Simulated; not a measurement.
Input file for the program: R-RI-MP2/aug-cc-pV(Q+d)Z on H2S (SMILES S) with ghost functions. Files ending in .json are basis or fitting sets from the Basis Set Exchange.

Input:
```yaml
crystal:
  periodic: [false, false, false]
  atoms:
    - {symbol: S, position_ang: [0.21904765, 0.02306503, -0.80221055]}
    - {symbol: H, position_ang: [0.31103920, -0.04992053, 0.53737774]}
    - {symbol: H, position_ang: [-0.01054650, -1.29399874, -0.92292390]}
basis:
  gaussian:
    orbitals: aug-cc-pV_Q+d_Z.json
    fitting: {mean_field: def2-universal-JKFIT, correlation: aug-cc-pVQZ-RIFIT.json}
    ghost_atoms:
      - {symbol: C, position_ang: [0.57913136, -0.11062467, 4.04620699]}
      - {symbol: N, position_ang: [0.47791232, -0.16529508, 2.90678810]}
      - {symbol: H, position_ang: [0.67308599, -0.06002150, 5.10789478]}
magnetization: {spin_polarized: false}
correlation: {method: mp2, electrons: outside_noble_gas}
scf: {lower_state_search: off}
```

Output:

```
WARN dft: RAYON_NUM_THREADS=2 ignored (pool sized by the plan → 2); use --threads N
Functional definition: HF
these checks for a lower state are left out or cut short: stability, starts, cluster_reference, orbital_swaps, neighbouring_geometries, increment
integrals: 0.42 GiB planned
334 factors; integrals over basis functions are off by at most 5.6e0 eV
mean field: 0.72 GiB planned
mean field evaluation 1: about -10849.1217 eV, gradient 1.1e1 eV
mean field evaluation 2: about -10849.6242 eV, gradient 4.2e0 eV
mean field evaluation 4: about -10849.7006 eV, gradient 3.4e-1 eV
mean field -10849.70157262 eV, -398.7191786020 hartree, gradient 1.3e-6 eV, S^2 0.000000; 0 other end points of the search recorded, 0 dependent functions left out
5 core orbitals not correlated
770 factors; their error is unknown
reference -10849.70157262 eV, -398.7191786020 hartree; 4, 4 occupied and 378, 378 virtual orbitals, 770 factors
second order -5.67724889 eV of doubles, -0.00000000 eV of singles
Total energy: -10855.37882151 eV, -398.9278136504 hartree
Checks for a lower state left out: stability, starts, cluster_reference, orbital_swaps, neighbouring_geometries, increment
```

The run converged.

Cost: very roughly 3 core-seconds.
